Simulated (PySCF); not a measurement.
Compound: 2-cyclopenten-1-ol, C₅H₈O.
SMILES with atom numbers: `[OH:1][C@H:2]1[CH:3]=[CH:4][CH2:5][CH2:6]1`

Geometry (GFN2-xTB, Å), atoms numbered from 1 in this order:
```xyz
14
C5H8O angstrom
O      2.0539   -0.7173   -0.2806
C      0.9374   -0.1917    0.4105
C      0.4900    1.1593   -0.0858
C     -0.7957    1.1773   -0.3879
C     -1.4577   -0.1435   -0.1454
C     -0.2849   -1.0913    0.1530
H      2.7736   -0.0788   -0.2386
H      1.1766   -0.1319    1.4880
H      1.1805    1.9824   -0.1632
H     -1.3520    2.0264   -0.7474
H     -2.0456   -0.4660   -1.0064
H     -2.1378   -0.0685    0.7075
H     -0.4868   -1.7533    0.9918
H     -0.0522   -1.7036   -0.7177
```

Probes without a nucleus sit at each ring's centroid and 1 Å off its mean plane on both sides; NICS is minus the shielding there, NICSzz its component along the normal. Level: GIAO PBE0/pcSseg-1 (PySCF, non-relativistic, gas phase) on the GFN2-xTB geometry, one conformer.

Ring bond lengths (Å), with Mayer bond orders in brackets: C2–C3 1.507 (1.00), C3–C4 1.321 (1.88), C4–C5 1.497 (1.04), C5–C6 1.537 (1.03), C6–C2 1.539 (1.01).

Task: Give the NICS values of each ring in ppm.

Result: 
```json
{"ring": "C2–C3–C4–C5–C6", "type": "5-membered carbocycle; formal bonds 1 double, 4 single", "NICS(0)": "-2.6", "NICS(1), two faces": "-3.6 / -3.1", "NICS(1)zz, two faces": "-4.1 / -2.2", "rms pucker (Å)": "0.06", "centre to ring atoms, mean (Å)": "1.26"}
```

Task: What do they say, and how far can they be read as aromaticity?

Result: 
- C2–C3–C4–C5–C6: mean NICS(1)zz -3.1 ppm, shielded. C2, C5, C6 have four or more neighbours, so the value isn't read as a sign of a π ring current.

Task: List the ring angles and the Hirshfeld charges of the ring atoms.

Result: 
- C2–C3–C4–C5–C6: C2 103.5° (+0.040 e), C3 112.1° (-0.068 e), C4 112.4° (-0.042 e), C5 103.8° (-0.069 e), C6 106.1° (-0.071 e); sum 537.9° against 540° for a flat convex ring.

Timing: the PBE0/pcSseg-1 NMR shielding run behind this (14 atoms in its input) took 15 s (wall time) on one thread (processor not recorded).
